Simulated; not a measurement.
A run for the program: R-B3LYP/def2-TZVPPD on CHN (SMILES C#N) with ghost functions, monomers drawn apart or pushed together. Files ending in .json are basis or fitting sets from the Basis Set Exchange.

Input:
```yaml
crystal:
  periodic: [false, false, false]
  atoms:
    - {symbol: C, position_ang: [-0.11362151, 0.88057993, 2.88272110]}
    - {symbol: N, position_ang: [-0.17394306, 0.23203297, 1.94241758]}
    - {symbol: H, position_ang: [-0.05722864, 1.48516337, 3.76041393]}
basis:
  gaussian:
    orbitals: def2-TZVPPD.json
    ghost_atoms:
      - {symbol: Cl, position_ang: [-0.34072141, -1.53255421, -0.63115343]}
      - {symbol: H, position_ang: [-0.27153273, -0.80216449, 0.43500010]}
hamiltonian:
  xc: {name: B3LYP}
scf: {lower_state_search: off}
```

Q: Give the final energy of this run.

A: -93.4650 hartree.
